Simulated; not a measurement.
**Strength of the C–O bond: C4H6O → C2H5O + C2H**

Species: C4H6O (ethoxyacetylene) `C#COCC`, singlet; C2H5O (ethoxy radical) `CC[O]`, doublet; C2H `[C]#C`, doublet. 

Shapes, held fixed at every level: PBE0-D4/def2-TZVP. Flexible molecules stand in one conformer, not always the lowest. Programs: an electronic-structure code. Electronic energies: no zero-point or thermal term.

```json
{"level": "HF/def2-TZVPP", "kind": "Hartree–Fock", "ΔE (kJ/mol)": "+319.0"}
{"level": "PBE-D4/def2-TZVPP", "kind": "GGA", "ΔE (kJ/mol)": "+506.4"}
{"level": "r2SCAN-D4/def2-TZVPP", "kind": "meta-GGA", "ΔE (kJ/mol)": "+478.2"}
{"level": "B3LYP-D4/def2-TZVPP", "kind": "global hybrid", "ΔE (kJ/mol)": "+491.6"}
{"level": "wB97M-V/def2-TZVPP", "kind": "range-separated hybrid", "ΔE (kJ/mol)": "+509.4"}
{"level": "wB97X-V/def2-TZVPP", "kind": "range-separated hybrid", "ΔE (kJ/mol)": "+507.3"}
{"level": "B2PLYP/def2-TZVPP", "kind": "double hybrid", "ΔE (kJ/mol)": "+497.4"}
```

B2PLYP/def2-TZVPP gives ΔE = +497.4 kJ/mol; the levels span +319.0 to +509.4. The median of the levels is +497.4. Hartree–Fock misses the correlation of the pair that is broken and comes out low. No measured value is set beside it here. Spin contamination: C2H (⟨S²⟩ up to 1.11). Open shells run unrestricted unless RO is named.

Cost: 23 timed runs behind this (inputs of 3 to 11 atoms) took 1 s to 2 min of wall time each (median 4.7 s), on 2 to 4 threads of Intel Xeon 6975P-C (where recorded). Some hosts were shared with other jobs. The program was a development build.
